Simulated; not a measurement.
Rock-salt CaTe, treated with HSE06-D3(BJ) (PAW).

Settings: plane-wave cutoff 460 eV, 8×8×8 k mesh, Fermi–Dirac smearing 0.01 eV, scalar-relativistic PAW data made under PBE.

The cell is scaled about its equilibrium volume:

```tsv
V (Å³/atom)	P (GPa)	direct gap at Γ (eV)	smallest gap on the k mesh (eV)
28.813	2.75	3.842	1.925
29.571	1.37	3.888	2.023
30.329	0.15	3.927	2.113
31.298	-1.19	3.970	2.219
31.846	-1.87	3.991	2.273
```

The fundamental gap (2.13 eV at the equilibrium volume, on the SCF mesh) lies elsewhere than Γ–Γ.

Spin–orbit coupling is not included; with these elements it can move the gap by several tenths of an eV or more.
